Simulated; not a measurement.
Spin states of [BeH]+ ([BeH+]). Each multiplicity (1, 3) was relaxed separately, from its own r2SCANh/def2-TZVP geometry; that of the singlet:

```xyz
2

Be     0.4615     0.1028    -0.4598
H     -0.4615    -0.1028     0.4598
```

Charge 1. Energies are electronic, without zero-point terms. Only these multiplicities were tried. The multiplicity alone is fixed; the spatial state is the one that the search reached.

Results with CCSD(T)/def2-TZVP (restricted for the singlet, unrestricted otherwise):

| state | ΔE (kcal/mol) | <S²> of the reference | point group | bonding | Hessian |
|---|---|---|---|---|---|
| singlet | 0.0 | 0.00 | C∞v | same bonds | minimum |
| triplet | 68.1 | 2.00 | C∞v | complex of Be + H (closest contact Be···H 3.2 Å, total charge +1) | minimum of the loosely bound pieces |

- singlet: Bond lengths (Å): Be1–H2 1.325.
- triplet: Shortest distance (Å): Be1···H2 3.16.

triplet: Which piece holds the charge and spin is not read from the run.
triplet: Distances between the pieces and their soft modes are only loosely converged.
